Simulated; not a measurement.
Results of LDA (plane waves, PAW) for fcc Au.

Numerical settings: plane-wave cutoff 520 eV, 28×28×28 k mesh, Fermi–Dirac smearing of a width set by the program, scalar-relativistic PAW data made under PBE.

Computed at the level's own relaxed cell.

Hill averages of the elastic tensor: K = 194.3 GPa, G = 28.1 GPa. Volume 16.576 Å³/atom, mean atomic mass 196.967 u.

Question: Work out the density, the sound velocities of a polycrystal and the elastic Debye temperature at this level.

Answer: ρ = 1.66054 × 196.967/16.576 = 19.732 g/cm³. v_l = √[(K + 4G/3)/ρ] = 3.427 km/s and v_t = √(G/ρ) = 1.193 km/s. The mean follows from 3/v_m³ = 1/v_l³ + 2/v_t³: v_m = 1.356 km/s. Θ_D = (ħ/k_B) v_m (6π²/V)^(1/3) = 76.38 K Å s/km × 1.356 × 1.5287 Å⁻¹ = 158 K, counting all atoms of the cell.
